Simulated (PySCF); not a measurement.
The numbers are results of B3LYP-D3(BJ)/def2-TZVP in PySCF 2.14.0, not measurements. All species are isolated molecules in the gas phase. One relaxed conformer stands for a flexible species; it need not be the lowest. B3LYP has the VWN-RPA correlation part, as in Gaussian. Excitations are Tamm–Dancoff values on a coarser integration grid. The basis has no diffuse functions, so Rydberg states are missing or too high.

Reference species (SMILES): `C=O` (neutral, multiplicity 1).

| Item | Result |
|---|---|
| HOMO–LUMO gap | 6.02 eV |
| S1 excitation (TDA) | 4.04 eV |
| T1 excitation (TDA) | 3.36 eV |
| S1 oscillator strength | 0.000 |

Changed species: `B(C=O)(O)O` (X = borono; the reference has X = H).

Predict the effect on the HOMO–LUMO gap, S1 excitation (TDA), T1 excitation (TDA) and S1 oscillator strength.

the HOMO–LUMO gap decreases by 1.05 eV, to 4.97 eV; the S1 excitation (TDA) falls by 0.81 eV, to 3.23 eV; the T1 excitation (TDA) drops by 0.86 eV, to 2.50 eV; the S1 oscillator strength stays essentially unchanged.
